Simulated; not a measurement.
A nudged elastic band was laid between two geometries of C$_{3}$H$_{4}$ClN (9 atoms, charge 0, multiplicity 1).

Computed with UKS r2SCAN-D4/STO-3G.

| Property | Result |
| --- | --- |
| movable images | 5 |
| climbing image | yes |
| spring | 5.0 eV/Å² |
| optimiser | quadratic models (default) |
| start path | through a guess of the saddle point |
| force threshold | 0.05 eV/Å |
| iteration limit | 60 |
| end points | relaxed |

Initial state:

```xyz
9
Properties=species:S:1:pos:R:3
Cl -1.123 -2.482 -0.820
C -0.221 -0.986 -0.425
N 1.018 -0.669 -0.819
C 0.826 0.675 -0.008
C -0.623 0.228 0.413
H 0.875 1.555 -0.673
H 1.556 0.755 0.816
H -1.449 0.838 0.010
H -0.771 0.038 1.489
```

Final state:

```xyz
9
Properties=species:S:1:pos:R:3
Cl -1.470 -2.312 -0.605
C -0.520 -0.870 -0.164
N 0.496 -0.215 -1.038
C 0.635 0.772 0.178
C -0.340 -0.126 0.952
H 0.271 1.789 -0.064
H 1.677 0.808 0.548
H -0.021 0.298 -1.823
H -0.640 -0.190 2.000
```

(1) Which bonds break or form, and what moves?

(2) Give the energies along the band, and the barrier.

(3) What is the geometry of the highest image?

## Answers

(1) Bonds broken: C5–H8. Bonds formed: N3–H8.

(2) The run converged. The highest image is number 5 of 0 to 6, 4.08 eV above the first end and 3.22 eV above the last; the last end lies 0.86 eV above the first. The profile has 2 maxima (images 3, 5) with wells between them (image 4): this band takes more than one step, which may be the mechanism or a detour left from its start path. Neighbouring images differ by up to 3.2 eV, so the band resolves the path poorly. A vibrational analysis at the climbing image gives one clearly imaginary mode, 2192i cm⁻¹: a first-order saddle point. Limits of this set-up: minimal basis.

```
image  path coordinate (Å)  energy (eV)  C5–H8 (Å)  N3–H8 (Å)
    0                 0.00         0.00       1.10       3.01
    1                 1.50         2.07       1.17       2.41
    2                 3.00         2.48       2.29       2.27
    3                 4.50         2.49       2.27       2.25
    4                 6.01         1.25       2.28       2.29
    5                 7.51         4.08       2.14       1.48
    6                 8.70         0.86       2.83       1.07
```

(3) 
```xyz
9
Properties=species:S:1:pos:R:3
Cl -1.232 -2.406 -0.648
C -0.495 -0.787 -0.356
N 0.739 -0.147 -1.124
C 0.748 0.780 0.166
C -0.377 -0.004 0.831
H 0.602 1.855 -0.046
H 1.730 0.615 0.652
H -0.727 -0.003 -1.280
H -0.899 0.051 1.789
```

The run took 8.8 min on 1 CPU thread of a shared host.
